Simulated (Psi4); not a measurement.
# C2HClF (SMILES [H]/[C]=C(\F)Cl) at UB3LYP/def2-SVP (sweep point 1)

Aim: the vertical ionisation energy of C2HClF at UB3LYP/def2-SVP (sweep point 1), from 2 runs. 

Program for the calculation: Psi4 1.11.

## 1. The molecule

C2HClF: 5 atoms, total charge 0, spin state doublet. SMILES: `[H]/[C]=C(\F)Cl`. Geometry: relaxed at GFN2-xTB.

Bond lengths: C1–C2 1.280 Å, C2–F3 1.352 Å, C2–Cl4 1.746 Å, C1–H5 1.055 Å. Angles: C1–C2–F3 127.0°, C1–C2–Cl4 123.0°, F3–C2–Cl4 110.1°, C2–C1–H5 156.5°.

## 2. A single-point energy at UB3LYP/def2-SVP (sweep point 1)

The input, job.dat:

```
memory 1.6 GB

molecule m {
  0 2
  C      1.42022367     0.40158570     0.94533549
  C     -0.53496257    -0.17134147    -0.35959598
  F     -2.39908290     1.40743022    -1.10881570
  Cl    -1.14095994    -3.22982541    -1.43681546
  H      2.65478175     1.59215095     1.95991055
  units au
  symmetry c1
}

set {
  reference uks
  puream true
  scf_type pk
  dft_radial_points 99
  dft_spherical_points 590
  maxiter 150
}

E, wfn = energy("b3lyp/def2-SVP", return_wfn=True)
print_variables()
```

The run is started by

```sh
psi4 -i job.dat -o job.out -n 1
```

job.out, shortened:

```text
[...]
  Running in c1 symmetry.
[...]
  Nuclear repulsion =  139.407243791438844
[...]
  Multiplicity = 2
[...]
  Nalpha       = 20
  Nbeta        = 19
[...]
    Number of basis functions: 65
[...]
   @UKS iter   1:  -636.20735367623763   -2.49256e-02   9.84447e-03 ADIIS/DIIS
[...]
   @UKS iter  11:  -636.46096124239034   -1.24081e-07   9.35703e-07 DIIS
[...]
   @S^2 Observed:                7.584666940E-01
[...]
    Orbital Energies [Eh]
    ---------------------
    Alpha Occupied:
       1A   -101.524438     2A    -24.720290     3A    -10.333510
       4A    -10.233127     5A     -9.479782     6A     -7.249320
       7A     -7.238699     8A     -7.238280     9A     -1.228236
      10A     -0.885285    11A     -0.774187    12A     -0.608199
      13A     -0.550300    14A     -0.517528    15A     -0.488881
      16A     -0.413644    17A     -0.363333    18A     -0.342454
      19A     -0.284474    20A     -0.273856
    Alpha Virtual:
      21A     -0.000619    22A      0.038090    23A      0.090026
      24A      0.157637    25A      0.261140    26A      0.355584
[...]
  @UKS Final Energy:  -636.46096124239034
   => Energetics <=
    Nuclear Repulsion Energy =            139.4072437914388445
    One-Electron Energy =               -1153.9074988231786847
    Two-Electron Energy =                 418.2679794304963821
    DFT Exchange-Correlation Energy =     -40.2286856411470239
    Empirical Dispersion Energy =           0.0000000000000000
    VV10 Nonlocal Energy =                  0.0000000000000000
    Total Energy =                       -636.4609612423903400
[...]
 Multipole Moments:
 ------------------------------------------------------------------------------------
     Multipole            Electronic (a.u.)      Nuclear  (a.u.)        Total (a.u.)
 ------------------------------------------------------------------------------------
 L = 1.  Multiply by 2.5417464519 to convert [e a0] to [Debye]
 Dipole X            :         -2.1953656            2.6217606            0.4263950
 Dipole Y            :         -0.9849063            1.1466603            0.1617540
 Dipole Z            :         -1.5446049            1.8372082            0.2926033
 Magnitude           :                                                    0.5418429
[...]
```

Run time: 11 s. Hardware: 1 thread of Intel Xeon Platinum 8488C (Sapphire Rapids), shared host; peak memory 0.67 GiB.

## 3. The singlet cation at the same level

The input, input.in:

```
memory 1600 MB

molecule {
  1 1
  C      1.42022367     0.40158570     0.94533549
  C     -0.53496257    -0.17134147    -0.35959598
  F     -2.39908290     1.40743022    -1.10881570
  Cl    -1.14095994    -3.22982541    -1.43681546
  H      2.65478175     1.59215095     1.95991055
  units au
  symmetry c1
}

set basis def2-SVP
set puream true
set scf_type pk
set dft_radial_points 99
set dft_spherical_points 590

e_tot, wfn = energy("b3lyp", return_wfn=True)
```

The run is started by

```sh
psi4 -i input.in -o input.out -n 1
```

input.out, shortened:

```text
[...]
  Running in c1 symmetry.
[...]
  Nuclear repulsion =  139.407243791438844
[...]
  Multiplicity = 1
[...]
  Nalpha       = 19
  Nbeta        = 19
[...]
    Number of basis functions: 65
[...]
   @RKS iter   1:  -635.91224994234426    2.70178e-01   8.02181e-03 ADIIS/DIIS
[...]
   @RKS iter   9:  -636.08207946523339   -3.76355e-07   7.63914e-07 DIIS
[...]
    Orbital Energies [Eh]
    ---------------------
    Doubly Occupied:
       1A   -101.808703     2A    -24.992912     3A    -10.630018
       4A    -10.600690     5A     -9.761304     6A     -7.531482
       7A     -7.520655     8A     -7.518518     9A     -1.490576
      10A     -1.162880    11A     -1.067762    12A     -0.878344
      13A     -0.836149    14A     -0.779194    15A     -0.751828
      16A     -0.673726    17A     -0.627790    18A     -0.595799
      19A     -0.563914
[...]
  @RKS Final Energy:  -636.08207946523339
   => Energetics <=
    Nuclear Repulsion Energy =            139.4072437914388445
    One-Electron Energy =               -1142.9063058308531708
    Two-Electron Energy =                 407.3172450933889195
    DFT Exchange-Correlation Energy =     -39.9002625192080487
    Empirical Dispersion Energy =           0.0000000000000000
    VV10 Nonlocal Energy =                  0.0000000000000000
    Total Energy =                       -636.0820794652333916
[...]
 Multipole Moments:
 ------------------------------------------------------------------------------------
     Multipole            Electronic (a.u.)      Nuclear  (a.u.)        Total (a.u.)
 ------------------------------------------------------------------------------------
 L = 1.  Multiply by 2.5417464519 to convert [e a0] to [Debye]
 Dipole X            :         -1.0786515            2.6217606            1.5431091
 Dipole Y            :         -0.6122928            1.1466603            0.5343675
 Dipole Z            :         -0.7887711            1.8372082            1.0484370
 Magnitude           :                                                    1.9406067
[...]
```

Run time: 6.6 s. Hardware: 1 thread of Intel Xeon Platinum 8488C (Sapphire Rapids), shared host; peak memory 0.67 GiB.

## 4. Summary of results

At UB3LYP/def2-SVP (sweep point 1):

| quantity | value |
| --- | --- |
| doublet C2HClF: total energy | -636.46096 Eh |
| doublet C2HClF: dipole moment | 1.38 D |
| doublet C2HClF: HOMO energy (highest over α and β) | -7.45 eV |
| doublet C2HClF: LUMO energy (lowest over α and β) | -3.27 eV |
| doublet C2HClF: ⟨S²⟩ | 0.758 |
| singlet cation: total energy | -636.08208 Eh |
| singlet cation: HOMO energy | -15.34 eV |
| singlet cation: LUMO energy | -12.96 eV |
| singlet cation: HOMO–LUMO gap | 2.38 eV |
| vertical ionisation energy (to the singlet cation) | 10.310 eV |

In words: Removing an electron at fixed nuclei costs 10.31 eV (995 kJ/mol). Only the singlet of the ionised species was computed; a triplet could lie lower.
